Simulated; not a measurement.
Basis-set extrapolation for C3H5NS, SMILES `C=C=NCS` (PBE0-D4/def2-TZVP geometry, frozen core, the Gaussian-basis code of the program). Multiplicity 1, RHF reference.

```tsv
	def2-TZVPP	def2-QZVPP
HF	-568.510934	-568.529799
MP2 correlation	-0.854514	-0.914502
CCSD(T) correlation	-0.936762	not run
```

Energies in hartree. Use E(X) = E(∞) + A·exp(−7.88·√X) for Hartree–Fock and E(X) = E(∞) + B·X^(−2.97) for correlation, with X = 3 and 4, and add CCSD(T) minus MP2 of the smaller set to the MP2 limit.

Problem. What is the CCSD(T) energy at the basis-set limit?

Solution. HF limit: -568.529799 + (-0.018865) × 0.13774 = -568.53240. MP2 limit: -0.914502 + (-0.059988) × 0.74074 = -0.95894. Higher-order term: -0.936762 − (-0.854514) = -0.08225. Total: -569.57359 hartree, 3.43 eV below CCSD(T)/def2-TZVPP.

Wall times of runs on this molecule (10 atoms): PBE0-D4/def2-TZVPP single point, 3.1 s; CCSD(T)/def2-TZVPP single point, 1.7 min. They ran on 4 threads of Arm Neoverse V1. The hosts were shared with other jobs. The program was a development build.
